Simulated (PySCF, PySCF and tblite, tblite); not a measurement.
# 3-chloropropanoic acid (C₃H₅ClO₂): a path driven as rotation about a bond, and NMR exchange, part 2 of 2

PySCF and tblite. Atoms count from 0.

## 10. Kinetics and line shapes

What the job is given:

```
{"job": {"smiles": "O=C(O)CCCl", "charge": 0, "mult": 1, "motion": "rotation", "what": "ester", "atoms": [1, 2], "drives": [{"terms": [["t", [0, 1, 2, 6], 0.5], ["t", [3, 1, 2, 6], 0.5]], "by": 180, "n": 12}], "study": "path", "level": {"kind": "nmr", "xc": "PBE0", "basis": "pcSseg-1"}, "fields": [90, 100, 500], "first": 0, "seed": 88, "refine": {"xc": "B3LYP", "basis": "def2-SVP"}, "kind": "path"}, "charge": 0, "multiplicity": 1}
O      1.196844    -1.285979    -0.256989
C      1.111235    -0.175007     0.187927
O      2.166361     0.631254     0.339789
C     -0.163454     0.496608     0.643330
C     -1.359005    -0.424296     0.469380
Cl    -2.846292     0.393474     1.011247
H      2.979399     0.191104     0.044182
H     -0.291606     1.414520     0.065529
H     -0.043116     0.785512     1.689638
H     -1.497198    -0.695097    -0.576776
H     -1.247743    -1.329422     1.065420
```

What it wrote:

```text
stationary points (kcal/mol above the start)
  n  kind          group   xTB      DFT    lowest mode
  0  minimum      Cs       0.00     0.00      40.0
  1  saddle       C1      13.35    13.54    -596.9
  2  minimum      Cs       6.24     5.87      58.0

GFN2-xTB energies: T/K, barrier G, reaction G (kcal/mol), k forward, k back (1/s)
 150.00    12.26     6.12   8.52e-06   6.92e+03
 200.00    12.28     6.12      0.322   1.58e+06
 250.00    12.29     6.13        187   4.25e+07
 298.15    12.31     6.13   1.17e+04   3.62e+08
 350.00    12.34     6.12   2.87e+05   1.91e+09
 400.00    12.37     6.11   2.89e+06   6.33e+09
 500.00    12.46     6.09   7.49e+07   3.44e+10

B3LYP-D3(BJ)/def2-SVP energies: T/K, barrier G, reaction G (kcal/mol), k forward, k back (1/s)
 150.00    12.31     5.44   7.27e-06        617
 200.00    12.32     5.45      0.285   2.58e+05
 250.00    12.34     5.45        170   9.96e+06
 298.15    12.36     5.45   1.08e+04   1.07e+08
 350.00    12.39     5.45   2.68e+05   6.77e+08
 400.00    12.42     5.44   2.72e+06   2.56e+09
 500.00    12.50     5.42   7.14e+07   1.67e+10

PBE0/pcSseg-1 + D3(BJ) energies: T/K, barrier G, reaction G (kcal/mol), k forward, k back (1/s)
 150.00    12.45     5.75    4.6e-06   1.09e+03
 200.00    12.46     5.76      0.203   3.94e+05
 250.00    12.48     5.76        129    1.4e+07
 298.15    12.50     5.76   8.59e+03   1.43e+08
 350.00    12.52     5.75    2.2e+05   8.62e+08
 400.00    12.56     5.75    2.3e+06   3.16e+09
 500.00    12.64     5.72   6.23e+07   1.98e+10
```

Barriers by level (kcal/mol; entropies in cal/(mol K)). Zero-point and thermal terms come from xTB in every row. ΔG‡ leaves symmetry out; the rate counts equivalent paths (a factor of 2); effective ΔG‡, where given, is the barrier that would give that rate by Eyring's equation alone:

```
                 level    ΔE‡  with zero-point    ΔH‡   ΔS‡  ΔG‡ (298 K)  ΔE of reaction  k at 298 K (1/s)  effective ΔG‡
              GFN2-xTB  13.35            12.24  12.14  -0.6        12.31            6.24           1.2e+04          11.90
 B3LYP-D3(BJ)/def2-SVP  13.40            12.28  12.18  -0.6        12.36            5.57           1.1e+04          11.95
PBE0/pcSseg-1 + D3(BJ)  13.54            12.42  12.32  -0.6        12.50            5.87           8.6e+03          12.09
```

Sites that the driver pairs across this motion, and where their lines would merge (no couplings; faster rotations or exchange between molecules can average them sooner):

```
nucleus                sites: shielding (ppm)  proton frequency (MHz)  spread (Hz)  coalescence (K)  lines at 298 K
    ¹⁷O          O0: -108.6; O0 (end): -126.0                     500         1176        not given               –
    ¹³C               C1: 8.2; C1 (end): 13.3                     500          646        not given               –
    ¹³C            C3: 146.9; C3 (end): 144.5                     500          298        not given               –
    ¹⁷O            O2: 118.9; O2 (end): 115.2                     500          254        not given               –
     ¹H    H7, H8: 28.66; H7, H8 (end): 28.98                     500          155        not given               –
     ¹H            H6: 25.40; H6 (end): 25.71                     500          154        not given               –
     ¹H  H9, H10: 27.75; H9, H10 (end): 27.70                     500           25        not given               –
```

A dash: the driver gave no coalescence for this row (it judged the minor form too scarce).

Rows that set an atom against itself at the end compare its shielding in the two forms.

Lines of quadrupolar nuclei are broad, so their coalescence could hardly be seen.

## 11. Shieldings, start: PBE0/STO-3G

What the job is given:

```
{"job": {"kind": "nmr", "xc": "PBE0", "basis": "STO-3G", "pop": false}, "charge": 0, "multiplicity": 1}
O      1.204436    -1.275158    -0.275071
C      1.120324    -0.163427     0.185694
O      2.183895     0.643583     0.352737
C     -0.161131     0.496337     0.641727
C     -1.356507    -0.424707     0.472338
Cl    -2.869950     0.394908     1.011285
H      2.963115     0.152419     0.039391
H     -0.297552     1.429153     0.070728
H     -0.043939     0.804176     1.693374
H     -1.492160    -0.715191    -0.577005
H     -1.245106    -1.339422     1.067481
```

What it wrote:

```text
coarse grid: 10160 points
cycle   1  E = -718.9027504309  dE =  7.719e-01  |g| = 7.812e-01  |ddm| = 4.295e+00
cycle   2  E = -718.5890601730  dE =  3.137e-01  |g| = 1.413e+00  |ddm| = 2.461e+00
cycle   3  E = -719.0787927749  dE = -4.897e-01  |g| = 3.262e-01  |ddm| = 1.689e+00
cycle   4  E = -719.1085734909  dE = -2.978e-02  |g| = 7.174e-02  |ddm| = 4.768e-01
cycle   5  E = -719.1100807388  dE = -1.507e-03  |g| = 1.103e-02  |ddm| = 9.153e-02
cycle   6  E = -719.1101138663  dE = -3.313e-05  |g| = 2.400e-03  |ddm| = 1.454e-02
cycle   7  E = -719.1101154142  dE = -1.548e-06  |g| = 3.292e-04  |ddm| = 2.820e-03
final grid: 94648 points
cycle   8  E = -719.0574781501  dE =  3.196e-06  |g| = 7.853e-03  |ddm| = 1.743e-02
cycle   9  E = -719.0574504169  dE =  2.773e-05  |g| = 1.277e-02  |ddm| = 2.281e-02
cycle  10  E = -719.0574940351  dE = -4.362e-05  |g| = 2.071e-03  |ddm| = 1.541e-02
cycle  11  E = -719.0574953531  dE = -1.318e-06  |g| = 6.922e-05  |ddm| = 2.735e-03
cycle  12  E = -719.0574953543  dE = -1.283e-09  |g| = 2.093e-05  |ddm| = 9.953e-05
cycle  13  E = -719.0574953545  dE = -1.348e-10  |g| = 4.299e-06  |ddm| = 3.415e-05
converged SCF energy = -719.0574953545

GIAO shielding tensors (ppm)
atom      isotropic    diamagn.    paramagn.     s11        s22        s33       span
  0 O      -62.006     385.428    -447.434   -441.499   -153.641    409.122    850.621
  1 C      118.208     258.328    -140.120     32.557    149.953    172.113    139.556
  2 O      211.681     376.676    -164.995     66.180    279.374    289.489    223.309
  3 C      204.338     244.722     -40.384    191.083    197.486    224.446     33.363
  4 C      188.012     245.340     -57.328    159.640    182.332    222.063     62.423
  5 Cl     992.183    1125.742    -133.560    919.592    944.790   1112.166    192.574
  6 H       26.968      28.639      -1.671     20.871     25.494     34.538     13.667
  7 H       30.137      30.455      -0.317     23.916     29.929     36.567     12.651
  8 H       30.123      29.800       0.323     23.893     29.915     36.560     12.668
  9 H       29.801      30.173      -0.372     23.558     29.074     36.771     13.213
 10 H       29.833      29.482       0.350     23.638     29.091     36.769     13.131
```

Wall time 2.2 s (1 thread of Arm Neoverse V1, shared host); peak memory 0.39 GiB.

Key values: HOMO -4.81 eV, LUMO 3.30 eV; dipole 2.52 D.

The input is unsound on purpose (minimal basis), so these values are not to be used.

## 12. Single-point energy, saddle of leg 1: PBE0/STO-3G

What the job is given:

```
{"job": {"kind": "sp", "xc": "PBE0", "basis": "STO-3G", "pop": false}, "charge": 0, "multiplicity": 1}
O      1.155142    -1.491592    -0.548059
C      1.157302    -0.363031    -0.145603
O      2.321567     0.328196     0.088765
C     -0.088354     0.407604     0.237308
C     -1.357613    -0.395364     0.016456
Cl    -2.811039     0.565664     0.484780
H      2.556586     0.878117    -0.671855
H     -0.113470     1.350195    -0.336364
H      0.011971     0.712216     1.292372
H     -1.474911    -0.679748    -1.036891
H     -1.357181    -1.312257     0.619090
```

What it wrote:

```text
coarse grid: 10160 points
cycle   1  E = -718.8565615983  dE =  7.803e-01  |g| = 8.202e-01  |ddm| = 4.293e+00
cycle   2  E = -718.5125623641  dE =  3.440e-01  |g| = 1.462e+00  |ddm| = 2.593e+00
cycle   3  E = -719.0698776690  dE = -5.573e-01  |g| = 2.209e-01  |ddm| = 1.723e+00
cycle   4  E = -719.0838465388  dE = -1.397e-02  |g| = 6.562e-02  |ddm| = 3.665e-01
cycle   5  E = -719.0850654211  dE = -1.219e-03  |g| = 1.164e-02  |ddm| = 8.229e-02
cycle   6  E = -719.0851036167  dE = -3.820e-05  |g| = 2.824e-03  |ddm| = 1.594e-02
cycle   7  E = -719.0851056624  dE = -2.046e-06  |g| = 5.671e-04  |ddm| = 3.019e-03
final grid: 94648 points
cycle   8  E = -719.0331017748  dE =  8.339e-06  |g| = 8.960e-03  |ddm| = 1.863e-02
cycle   9  E = -719.0330572661  dE =  4.451e-05  |g| = 1.556e-02  |ddm| = 2.703e-02
cycle  10  E = -719.0331234929  dE = -6.623e-05  |g| = 1.462e-03  |ddm| = 1.786e-02
cycle  11  E = -719.0331241688  dE = -6.759e-07  |g| = 2.788e-05  |ddm| = 2.033e-03
cycle  12  E = -719.0331241691  dE = -2.842e-10  |g| = 1.209e-05  |ddm| = 6.298e-05
converged SCF energy = -719.0331241691
```

Run time: 1 s. Hardware: 1 thread of Arm Neoverse V1, shared host; peak memory 0.39 GiB.

Key values: HOMO -5.07 eV, LUMO 2.47 eV; dipole 2.15 D.

The input is unsound on purpose (minimal basis), so these values are not to be used.

## 13. Shieldings, end: PBE0/STO-3G

What the job is given:

```
{"job": {"kind": "nmr", "xc": "PBE0", "basis": "STO-3G", "pop": false}, "charge": 0, "multiplicity": 1}
O      1.092226    -1.593598    -0.185935
C      1.168605    -0.443107     0.146305
O      2.363686     0.186006     0.185093
C     -0.028639     0.407530     0.547619
C     -1.324491    -0.380946     0.471589
Cl    -2.723982     0.650060     0.951794
H      2.258916     1.105023     0.470591
H     -0.082386     1.292993    -0.109445
H      0.124533     0.790585     1.571564
H     -1.509743    -0.742622    -0.547169
H     -1.301594    -1.247649     1.143329
```

What it wrote:

```text
coarse grid: 10160 points
cycle   1  E = -718.8757460271  dE =  7.926e-01  |g| = 8.150e-01  |ddm| = 4.293e+00
cycle   2  E = -718.4306123148  dE =  4.451e-01  |g| = 1.606e+00  |ddm| = 2.759e+00
cycle   3  E = -719.0742281284  dE = -6.436e-01  |g| = 3.002e-01  |ddm| = 1.925e+00
cycle   4  E = -719.0991320592  dE = -2.490e-02  |g| = 9.004e-02  |ddm| = 4.805e-01
cycle   5  E = -719.1015148949  dE = -2.383e-03  |g| = 1.529e-02  |ddm| = 1.165e-01
cycle   6  E = -719.1015807992  dE = -6.590e-05  |g| = 2.878e-03  |ddm| = 2.051e-02
cycle   7  E = -719.1015830075  dE = -2.208e-06  |g| = 4.020e-04  |ddm| = 3.338e-03
final grid: 94648 points
cycle   8  E = -719.0493077238  dE =  3.942e-06  |g| = 7.868e-03  |ddm| = 1.760e-02
cycle   9  E = -719.0492793057  dE =  2.842e-05  |g| = 1.287e-02  |ddm| = 2.320e-02
cycle  10  E = -719.0493238854  dE = -4.458e-05  |g| = 1.873e-03  |ddm| = 1.553e-02
cycle  11  E = -719.0493249931  dE = -1.108e-06  |g| = 7.632e-05  |ddm| = 2.583e-03
cycle  12  E = -719.0493249946  dE = -1.507e-09  |g| = 2.627e-05  |ddm| = 1.046e-04
cycle  13  E = -719.0493249948  dE = -1.982e-10  |g| = 7.079e-06  |ddm| = 3.960e-05
converged SCF energy = -719.0493249948

GIAO shielding tensors (ppm)
atom      isotropic    diamagn.    paramagn.     s11        s22        s33       span
  0 O      -64.624     384.082    -448.707   -502.294   -116.685    425.105    927.400
  1 C      123.732     258.074    -134.342     39.567    151.068    180.561    140.994
  2 O      205.326     374.823    -169.497     34.425    278.283    303.272    268.847
  3 C      202.430     246.188     -43.758    186.429    195.862    225.000     38.571
  4 C      188.349     245.375     -57.027    160.465    182.354    222.228     61.763
  5 Cl     992.179    1126.132    -133.953    919.254    945.218   1112.066    192.812
  6 H       27.416      29.345      -1.929     24.632     25.223     32.394      7.761
  7 H       30.661      31.662      -1.002     24.895     30.531     36.556     11.661
  8 H       30.659      30.933      -0.274     24.895     30.525     36.555     11.660
  9 H       29.821      30.178      -0.357     23.653     29.047     36.761     13.108
 10 H       29.819      29.477       0.342     23.649     29.045     36.763     13.114
```

It took 2.3 s on 1 thread of Arm Neoverse V1, shared host; peak memory 0.39 GiB.

This run: HOMO -4.84 eV, LUMO 3.27 eV; dipole 2.16 D.

The input is unsound on purpose (minimal basis), so these values are not to be used.

## 14. Second level: PBE0/STO-3G + D3(BJ)

What the job is given:

```
{"job": {"smiles": "O=C(O)CCCl", "charge": 0, "mult": 1, "motion": "rotation", "what": "ester", "atoms": [1, 2], "drives": [{"terms": [["t", [0, 1, 2, 6], 0.5], ["t", [3, 1, 2, 6], 0.5]], "by": 180, "n": 12}], "study": "path", "level": {"kind": "nmr", "xc": "PBE0", "basis": "STO-3G", "bad": "minimal basis"}, "fields": [90, 100, 500], "first": 0, "seed": 88, "refine": {"xc": "B3LYP", "basis": "def2-SVP"}, "kind": "pathvar"}, "charge": 0, "multiplicity": 1}
O      1.196844    -1.285979    -0.256989
C      1.111235    -0.175007     0.187927
O      2.166361     0.631254     0.339789
C     -0.163454     0.496608     0.643330
C     -1.359005    -0.424296     0.469380
Cl    -2.846292     0.393474     1.011247
H      2.979399     0.191104     0.044182
H     -0.291606     1.414520     0.065529
H     -0.043116     0.785512     1.689638
H     -1.497198    -0.695097    -0.576776
H     -1.247743    -1.329422     1.065420
```

What it wrote:

```text
stationary points (kcal/mol above the start)
  n  kind          group   xTB      DFT    lowest mode
  0  minimum      Cs       0.00     0.00      40.0
  1  saddle       C1      13.35    15.27    -596.9
  2  minimum      Cs       6.24     5.06      58.0

GFN2-xTB energies: T/K, barrier G, reaction G (kcal/mol), k forward, k back (1/s)
 150.00    12.26     6.12   8.52e-06   6.92e+03
 200.00    12.28     6.12      0.322   1.58e+06
 250.00    12.29     6.13        187   4.25e+07
 298.15    12.31     6.13   1.17e+04   3.62e+08
 350.00    12.34     6.12   2.87e+05   1.91e+09
 400.00    12.37     6.11   2.89e+06   6.33e+09
 500.00    12.46     6.09   7.49e+07   3.44e+10

B3LYP-D3(BJ)/def2-SVP energies: T/K, barrier G, reaction G (kcal/mol), k forward, k back (1/s)
 150.00    12.31     5.44   7.27e-06        617
 200.00    12.32     5.45      0.285   2.58e+05
 250.00    12.34     5.45        170   9.96e+06
 298.15    12.36     5.45   1.08e+04   1.07e+08
 350.00    12.39     5.45   2.68e+05   6.77e+08
 400.00    12.42     5.44   2.72e+06   2.56e+09
 500.00    12.50     5.42   7.14e+07   1.67e+10

PBE0/pcSseg-1 + D3(BJ) energies: T/K, barrier G, reaction G (kcal/mol), k forward, k back (1/s)
 150.00    12.45     5.75    4.6e-06   1.09e+03
 200.00    12.46     5.76      0.203   3.94e+05
 250.00    12.48     5.76        129    1.4e+07
 298.15    12.50     5.76   8.59e+03   1.43e+08
 350.00    12.52     5.75    2.2e+05   8.62e+08
 400.00    12.56     5.75    2.3e+06   3.16e+09
 500.00    12.64     5.72   6.23e+07   1.98e+10

PBE0/STO-3G + D3(BJ) energies: T/K, barrier G, reaction G (kcal/mol), k forward, k back (1/s)
 150.00    14.18     4.93   1.37e-08      0.211
 200.00    14.19     4.94    0.00258        649
 250.00    14.21     4.95       3.94    8.3e+04
 298.15    14.23     4.95        460   1.94e+06
 350.00    14.26     4.94   1.82e+04   2.21e+07
 400.00    14.29     4.93   2.59e+05   1.28e+08
 500.00    14.37     4.91   1.09e+07   1.52e+09
```

This level is unsound on purpose: minimal basis. Its values are not to be used.

Barriers by level (kcal/mol; entropies in cal/(mol K)). Zero-point and thermal terms come from xTB in every row. ΔG‡ leaves symmetry out; the rate counts equivalent paths (a factor of 2); effective ΔG‡, where given, is the barrier that would give that rate by Eyring's equation alone:

```
                 level    ΔE‡  with zero-point    ΔH‡   ΔS‡  ΔG‡ (298 K)  ΔE of reaction  k at 298 K (1/s)  effective ΔG‡
              GFN2-xTB  13.35            12.24  12.14  -0.6        12.31            6.24           1.2e+04          11.90
 B3LYP-D3(BJ)/def2-SVP  13.40            12.28  12.18  -0.6        12.36            5.57           1.1e+04          11.95
PBE0/pcSseg-1 + D3(BJ)  13.54            12.42  12.32  -0.6        12.50            5.87           8.6e+03          12.09
  PBE0/STO-3G + D3(BJ)  15.27            14.15  14.05  -0.6        14.23            5.06           4.6e+02          13.82
```

## 15. What came out

The summary covers parts 1 to 2.

```
                        quantity                               value
barrier (PBE0/pcSseg-1 + D3(BJ))  ΔE‡ 13.5, ΔG‡(298 K) 12.5 kcal/mol
              barrier (GFN2-xTB)                   ΔE‡ 13.3 kcal/mol
                   rate at 298 K                         8.6e+03 s⁻¹
                 end of the path         5.9 kcal/mol from the start
```

**Reading.** DFT puts the top 13.5 kcal/mol above the start (xTB: 13.3); the rate from the DFT barrier is 8.6e+03 s⁻¹ at 298 K. An error of 1.4 kcal/mol changes that rate tenfold.
